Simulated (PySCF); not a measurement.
## Unknown compound

An unknown has the formula C5H7N. Its calculated NMR data are:

$^{1}$H NMR (500 MHz, computed): δ 6.54 (m, 2H), 6.35 (m, 2H), 3.75 (s, 3H).

$^{13}$C{$^{1}$H} NMR (computed): δ 123.8 (2C), 114.5 (2C), 36.8.

[PySCF: GIAO PBE0/pcSseg-1 shieldings; GFN2-xTB geometry; couplings computed with B3LYP/pcJ-1 (spin–dipole term only in couplings to heteroatoms); non-relativistic; averaged over atoms made equivalent by symmetry, fast rotation or ring inversion; gas phase; a single conformation]

Shifts are taken against calculated references (same method and geometry level): TMS for $^{1}$H, $^{13}$C.

Task: Which of these isomers gave the spectra?
A. C=C(C)CC#N
B. C=CC(=C)N=C
C. Cn1cccc1

Result: C. 

1. The formula gives 3 degrees of unsaturation (1 ring in the answer).
2. 3 carbon signals for 5 carbons: some carbons are equivalent by symmetry or fast rotation.
3. Carbon types of the structure: 4 × CH, 1 × CH3, which accounts for all hydrogens.
4. δC 123.8: aromatic CH next to a ring nitrogen.
5. δC 114.5: aromatic CH.
6. δC 36.8: methyl carbon bonded to N; pulled downfield by the heteroatom.
7. δH 6.54: hydrogen on an aromatic CH next to a ring nitrogen; ring-current deshielding.
8. δH 6.35: hydrogen on an aromatic CH; ring-current deshielding.

The others: C=C(C)CC#N would give 5 carbon signals, not 3; C=CC(=C)N=C would give 5 carbon signals, not 3.

Multiplet labels drop couplings under 1 Hz and merge nearly equal ones. Couplings among chemically equivalent protons are left out too, so labels in AA′BB′ or AA′XX′ sets are apparent multiplicities. Unscaled 3J(H,H) at this level run about 10 % above measured values. Shifts are as computed. Against solution values, carbons near 30 ppm lie about +3 ppm off and those near 130 ppm about +5 ppm. Of 1211 compounds with measured shifts, 218 miss one by over three times the rms of a fit or turn the order of signals round; such compounds aren't used in these exercises.

Wall-clock times with 13 atoms in the input: PBE0/pcSseg-1 NMR shielding (3 runs), 12 to 17 s each; B3LYP/pcJ-1 indirect spin-spin coupling, 30 s. They ran on one thread (processor not recorded). This isn't a like-for-like benchmark.
